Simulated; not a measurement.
Program: an electronic-structure code.

The input (input.yaml):

```yaml
crystal:
  periodic: [false, false, false]
  atoms:
    - { symbol: Al, position_ang: [-0.10028, 0.341487, 0.589851] }
    - { symbol: H, position_ang: [-0.750485, 1.50494, 1.675446] }
    - { symbol: H, position_ang: [1.31348, 0.730145, -0.021819] }
    - { symbol: "N", position_ang: [-1.355681, -0.366787, -0.480757] }
    - { symbol: H, position_ang: [-2.338173, -0.469717, -0.260386] }
    - { symbol: H, position_ang: [-1.205766, -0.538034, -1.467119] }
    - { symbol: "N", position_ang: [0.034355, -0.423689, 2.329032] }
    - { symbol: H, position_ang: [-0.778107, -0.815519, 2.805055] }
    - { symbol: H, position_ang: [0.625555, 0.037174, 3.020696] }
magnetization:
  spin_polarized: true
  initial_magnetization: 1
basis:
  gaussian: { orbitals: "6-31G*" }
hamiltonian:
  xc: b3lyp
  dispersion: d4
neb:
  order_check: false
  images: 5
  f_tol: 0.05
  max_iterations: 8
  optimiser: fire
  climbing: immediate
  final_atoms:
    - { symbol: Al, position_ang: [0.29949432, -0.48288665, 0.30506829] }
    - { symbol: H, position_ang: [0.44625395, 0.87205223, 2.62407907] }
    - { symbol: H, position_ang: [1.21112054, 0.78759944, -0.11154882] }
    - { symbol: "N", position_ang: [-1.42093356, -0.34904073, -0.34128324] }
    - { symbol: H, position_ang: [-1.97890612, -1.18736059, -0.47179804] }
    - { symbol: H, position_ang: [-1.569113, 0.24407101, -1.15433812] }
    - { symbol: "N", position_ang: [-0.17923436, 0.15144048, 2.26084895] }
    - { symbol: H, position_ang: [-0.25375637, -0.590131, 2.95655066] }
    - { symbol: H, position_ang: [-1.1100274, 0.55425581, 2.12242025] }
  initial_path: idpp
  relax_end_points: true
```

Launched with:

```bash
$ dft run input.yaml --threads 1 --pin off --max-ram 2048MiB --backend cpu --events-out ev --progress --plain --runs-dir out
```

Problem. What does the program answer?

Solution. The input was rejected before any iteration.

```
Error: invalid value for `basis.gaussian`: such a run doesn't read neb.relax_end_points; remove what it names
```

Timing: the B3LYP-D4/6-31G* path search behind this (9 atoms in its input) lasted 0.03 s of wall time on one thread of Arm Neoverse V1. The host was shared with other jobs. The program was a development build.
